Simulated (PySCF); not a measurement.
Species: 1,3,5-hexatriyne, C₆H₂.
SMILES: `C(C#C)#CC#C`

Method: MP2 and CCSD/aug-cc-pVDZ in PySCF, restricted Hartree–Fock reference, 6 core orbitals frozen, non-relativistic, gas phase, PBE0-D3(BJ)/def2-SVP geometry.

E(HF) = -228.19449 Eh.

(1) How large is the problem?

(2) What are the MP2 and CCSD correlation energies?

(3) What is the T1 diagnostic?

Answers

(1) 156 basis functions and 38 electrons; 6 orbitals frozen, which leaves o = 13 correlated occupied and v = 137 virtual orbitals. That is o·v = 1781 singles and o·v(o·v + 1)/2 = 1586871 distinct closed-shell doubles amplitudes before symmetry; the costliest CCSD step grows as o²v⁴ = 6.0 × 10^10.

(2) MP2 -0.7690 Eh and CCSD -0.7817 Eh, which gives totals of -228.96350 and -228.97617 Eh. That is 0.818 eV for each correlated electron at CCSD (2052 kJ/mol in all, 0.341 % of the total energy); MP2 gives 98.4 % of the CCSD value.

(3) 0.0131, below the customary warning level of 0.02. It is the norm of the spatial-orbital singles amplitudes over the root of the number of correlated electrons, so the norm is 0.067.

No triples correction and no basis-set extrapolation were made.

The job also held the EOM ionisation roots. Time: 3.1 min wall. Hardware: an x86-64 server with one thread, shared host.
